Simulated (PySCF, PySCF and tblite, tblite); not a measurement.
# Bicyclo[3.1.0]hexane (C6H10): conformers and averaged spectra, part 2 of 2

PySCF and tblite. Atoms count from 0.

### 8 Couplings, conformer 2: B3LYP/6-31G*+pcJ-1

What the job is given:

```
{"job": {"xc": "B3LYP", "basis": {"default": "6-31G*", "H": "pcJ-1"}, "nuclei": ["H", "F", "P", "Si", "B"], "kind": "j"}, "charge": 0, "multiplicity": 1}
C     -1.382285     0.083437    -0.553019
C     -0.311849    -0.963047    -0.898128
C      0.651889    -0.929687     0.275184
C      1.693816     0.147255     0.257493
C      0.426236     0.348216     1.030893
C     -0.679165     1.121954     0.333948
H     -1.825765     0.530633    -1.442105
H     -2.179472    -0.394855     0.018624
H     -0.749507    -1.952317    -1.028507
H      0.200364    -0.697252    -1.825458
H      0.868512    -1.859969     0.779761
H      1.831037     0.710747    -0.653807
H      2.608148    -0.017896     0.808937
H      0.470932     0.388129     2.109392
H     -0.261181     1.926737    -0.274584
H     -1.369308     1.566860     1.049966
```

The program printed:

```text
coarse grid: 12720 points
cycle   1  E = -234.6247619404  dE =  8.084e-01  |g| = 4.534e-01  |ddm| = 3.283e+00
cycle   2  E = -234.5938302420  dE =  3.093e-02  |g| = 5.816e-01  |ddm| = 1.067e+00
cycle   3  E = -234.6838347056  dE = -9.000e-02  |g| = 4.246e-02  |ddm| = 6.403e-01
cycle   4  E = -234.6841708707  dE = -3.362e-04  |g| = 1.656e-02  |ddm| = 6.071e-02
cycle   5  E = -234.6842253984  dE = -5.453e-05  |g| = 6.965e-03  |ddm| = 1.904e-02
cycle   6  E = -234.6842372854  dE = -1.189e-05  |g| = 7.098e-04  |ddm| = 6.885e-03
cycle   7  E = -234.6842374217  dE = -1.363e-07  |g| = 1.254e-04  |ddm| = 1.081e-03
final grid: 120968 points
cycle   8  E = -234.6380019358  dE = -4.685e-05  |g| = 7.307e-03  |ddm| = 2.572e-02
cycle   9  E = -234.6379928093  dE =  9.126e-06  |g| = 9.479e-03  |ddm| = 1.620e-02
cycle  10  E = -234.6380162014  dE = -2.339e-05  |g| = 4.658e-04  |ddm| = 9.684e-03
cycle  11  E = -234.6380162439  dE = -4.249e-08  |g| = 1.944e-04  |ddm| = 6.884e-04
cycle  12  E = -234.6380162522  dE = -8.262e-09  |g| = 6.008e-05  |ddm| = 1.964e-04
cycle  13  E = -234.6380162531  dE = -8.914e-10  |g| = 7.443e-06  |ddm| = 6.936e-05
converged SCF energy = -234.6380162531

Indirect spin-spin couplings (Hz)
  i      j    bonds     total        FC       PSO       DSO        SD
  6 H    7 H    2    -12.676   -12.310     1.871    -2.238         -
  6 H    8 H    3      0.209     0.618     0.877    -1.286         -
  6 H    9 H    3      7.760     7.633    -0.095     0.221         -
  6 H   10 H    4     -0.930    -0.321     1.379    -1.988         -
  6 H   12 H    5      0.726     1.209     1.114    -1.597         -
  6 H   13 H    4     -0.930    -0.320     1.379    -1.988         -
  6 H   14 H    3      7.762     7.636    -0.095     0.221         -
  6 H   15 H    3      0.208     0.618     0.876    -1.286         -
  7 H    8 H    3     10.390    10.239    -0.155     0.306         -
  7 H    9 H    3     11.574    12.410     1.715    -2.552         -
  7 H   10 H    4     -0.365    -0.117     0.442    -0.690         -
  7 H   11 H    5     -0.387     0.079     1.080    -1.546         -
  7 H   12 H    5     -0.567    -0.096     1.144    -1.615         -
  7 H   13 H    4     -0.365    -0.118     0.441    -0.689         -
  7 H   14 H    3     11.594    12.431     1.716    -2.553         -
  7 H   15 H    3     10.382    10.231    -0.154     0.305         -
  8 H    9 H    2    -13.538   -13.212     1.831    -2.156         -
  8 H   10 H    3      7.838     7.733    -0.068     0.173         -
  8 H   11 H    4     -0.303     0.175     1.028    -1.505         -
  8 H   12 H    4      0.364     0.857     1.163    -1.657         -
  8 H   13 H    4     -0.761    -0.257     1.117    -1.620         -
  8 H   14 H    4     -1.162    -0.569     1.320    -1.914         -
  8 H   15 H    4      0.908     1.415     1.182    -1.689         -
  9 H   10 H    3      1.896     2.545     1.316    -1.965         -
  9 H   13 H    4     -0.491     0.156     1.485    -2.131         -
  9 H   15 H    4     -1.163    -0.569     1.320    -1.914         -
 10 H   11 H    3      3.231     4.061     1.819    -2.648         -
 10 H   12 H    3      9.190     9.219     0.301    -0.330         -
 10 H   13 H    3      7.866     7.975     0.416    -0.525         -
 10 H   14 H    4     -0.494     0.153     1.485    -2.131         -
 10 H   15 H    4     -0.761    -0.258     1.118    -1.622         -
 11 H   12 H    2     -6.022    -5.444     2.263    -2.841         -
 11 H   13 H    3      3.225     4.055     1.819    -2.649         -
 11 H   15 H    4     -0.301     0.177     1.027    -1.504         -
 12 H   13 H    3      9.179     9.210     0.302    -0.333         -
 12 H   15 H    4      0.366     0.860     1.163    -1.657         -
 13 H   14 H    3      1.904     2.554     1.317    -1.967         -
 13 H   15 H    3      7.838     7.734    -0.067     0.171         -
 14 H   15 H    2    -13.537   -13.211     1.831    -2.157         -
```

Wall time 32 s (1 thread of Arm Neoverse N1, shared host); peak memory 0.9 GiB.

In short: HOMO -7.17 eV, LUMO 1.34 eV; dipole 0.20 D.

### 9 Boltzmann average: properties at PBE0/pcSseg-1 in dichloromethane

What the job is given:

```
{"job": {"study": "conf", "smiles": "C1C[C@@H]2C[C@@H]2C1", "search": {"seed": 6462, "n_embed": 60, "ff_keep": 14, "window": 3.0, "nmax": 10, "temps": [220, 260, 298.15, 340, 380], "t_ref": 298.15, "order": 0.002}, "level": {"nmr": {"xc": "PBE0", "basis": "pcSseg-1", "solvent": "dichloromethane"}, "sp": {"xc": "PBE0", "basis": "def2-TZVP", "solvent": "dichloromethane"}, "j": {"xc": "B3LYP", "basis": {"default": "6-31G*", "H": "pcJ-1"}, "nuclei": ["H", "F", "P", "Si", "B"]}}, "kind": "conf"}, "charge": 0, "multiplicity": 1}
C     -1.316178    -0.346301    -0.235334
C     -0.264880    -1.310107     0.334127
C      1.006530    -0.493266     0.414672
C      1.382772     0.297681    -0.802961
C      0.640649     0.957541     0.321037
C     -0.862638     1.060458     0.181329
H     -1.342243    -0.422926    -1.322379
H     -2.315491    -0.574589     0.133228
H     -0.546462    -1.635487     1.338004
H     -0.151904    -2.198473    -0.289431
H      1.786926    -0.847560     1.072967
H      0.868730     0.108051    -1.731656
H      2.424590     0.552118    -0.931301
H      1.140733     1.714906     0.907613
H     -1.163810     1.814166    -0.547964
H     -1.294922     1.332732     1.146639
```

The program printed:

```text
conformer  sym    E(xTB)   E(DFT)   G(298.15 K)  weight  dipole/D
    1     Cs      0.000    0.000    0.000   0.9962    0.235
    2     Cs      1.826    3.488    3.308   0.0037    0.253

mean shielding (ppm) by class
class atoms           220 K      260 K   298.15 K      340 K      380 K
  0 C  0            164.462    164.446    164.414    164.358    164.281
  1 C  1,5          156.115    156.111    156.104    156.091    156.073
  2 C  2,4          166.846    166.842    166.834    166.821    166.802
  3 C  3            179.949    179.929    179.892    179.824    179.731
  4 H  6             30.474     30.474     30.473     30.471     30.468
  5 H  7             30.132     30.131      30.13     30.128     30.125
  6 H  8,15          29.868     29.867     29.867     29.866     29.864
  7 H  9,14          29.908     29.909      29.91     29.912     29.915
  8 H  10,13         30.411      30.41      30.41     30.409     30.408
  9 H  11            31.713     31.713     31.714     31.714     31.715
 10 H  12            31.371      31.37     31.369     31.366     31.362
```

Run time: 3 min. Hardware: 1 thread of Arm Neoverse N1, shared host. This counts the runs that the step sums up.

The search (ETKDG, MMFF94s, GFN2-xTB) embedded 60 structures, kept 2 distinct ones after the force field and 2 after xTB; 2 were carried on (window 3.0 kcal/mol at the search's own energies). Energies: PBE0/def2-TZVP in dichloromethane with D3(BJ).

The conformers at 298 K:

```tsv
no.	group	mirror pair	ΔE xTB	ΔE DFT	ΔG	weight (%)	μ (D)	A, B, C (GHz)
1	Cs	no	0.00	0.00	0.00	99.6	0.23	5.61, 4.29, 3.15
2	Cs	no	1.83	3.49	3.31	0.4	0.25	5.97, 4.11, 2.96
```

Energies in kcal/mol. ΔG holds xTB vibrations and rotation, symmetry numbers and mirror pairs.

Weights (%) by temperature:

```tsv
no.	220 K	260 K	298 K	340 K	380 K
1	100.0	99.8	99.6	99.2	98.7
2	0.0	0.2	0.4	0.8	1.3
```

How the weights hang on the way they are made:

```tsv
scheme	1	2	mean μ (D)
DFT free energy	100	0	0.23
DFT energy, symmetry counted	100	0	0.23
DFT energy alone	100	0	0.23
xTB energy, symmetry counted	96	4	0.24
xTB free energy	94	6	0.24
lowest conformer only	100	0	0.23
equal weights	50	50	0.24
```

Shifts against references run at the same level (1H TMS 31.69, 13C TMS 187.7 ppm of shielding), by class of atoms, at 298 K:

```tsv
atoms	environment	no. 1	no. 2	average
C1, C5	sp3 CH2 in a ring	31.6	35.0	31.6
C0	sp3 CH2 in a ring	23.3	37.9	23.3
C2, C4	three-membered-ring carbon	20.9	24.4	20.9
C3	three-membered-ring carbon	7.8	25.5	7.8
H8, H15	hydrogen on an sp3 CH2 in a ring	1.83	2.09	1.83
H9, H14	hydrogen on an sp3 CH2 in a ring	1.79	1.27	1.78
H7	hydrogen on an sp3 CH2 in a ring	1.56	2.07	1.56
H10, H13	hydrogen on a three-membered-ring carbon	1.28	1.47	1.28
H6	hydrogen on an sp3 CH2 in a ring	1.22	1.71	1.22
H12	hydrogen on a three-membered-ring carbon	0.32	1.01	0.32
H11	hydrogen on a three-membered-ring carbon	-0.02	-0.21	-0.02
```

Couplings (Hz, B3LYP/6-31G*+pcJ-1; one pair named for each class), from conformers that hold 100 % of the weight:

```tsv
pair	bonds	no. 1	no. 2	average
H6–H7	2	-14.0	-12.7	-14.0
H8–H9	2	-12.8	-13.5	-12.8
H11–H12	2	-6.7	-6.0	-6.7
H6–H8	3	10.9	0.2	10.8
H7–H8	3	9.7	10.4	9.7
H6–H9	3	9.3	7.8	9.3
H10–H12	3	8.9	9.2	8.9
H10–H13	3	6.6	7.9	6.6
H8–H10	3	5.3	7.8	5.3
H10–H11	3	3.2	3.2	3.2
H8–H11	4	-1.2	-0.3	-1.2
H8–H14	4	-1.0	-1.2	-1.0
H6–H10	4	-1.0	-0.9	-1.0
H9–H14	4	-0.8	0.0	-0.8
H9–H13	4	-0.8	-0.5	-0.8
H8–H13	4	-0.7	-0.8	-0.7
H9–H12	4	-0.6	0.0	-0.5
```

Effective distances for nuclear Overhauser effects, ⟨r⁻⁶⟩^(−1/6) over all pairs of two classes (Å): H6···H7 1.76; H11···H12 1.81; H8···H9 1.98; H6···H11 2.31; H6···H9 2.37; H7···H8 2.39; H10···H12 2.53; H7···H9 2.74.

### 10 Summary of results

This closing draws on all 2 parts.

```
                                              quantity                                                 value
                                            conformers  2; the first in weight is no. 1 (Cs), 100 % at 298 K
                               root-mean-square dipole                                                0.23 D
averaged 13C shifts (PBE0/pcSseg-1 in dichloromethane)                             31.6, 23.3, 20.9, 7.8 ppm
 averaged 1H shifts (PBE0/pcSseg-1 in dichloromethane)         1.83, 1.78, 1.56, 1.28, 1.22, 0.32, -0.02 ppm
```

In words: At 298 K conformer 1 holds 100 % of the ensemble (100 % at 220 K, 99 % at 380 K). 
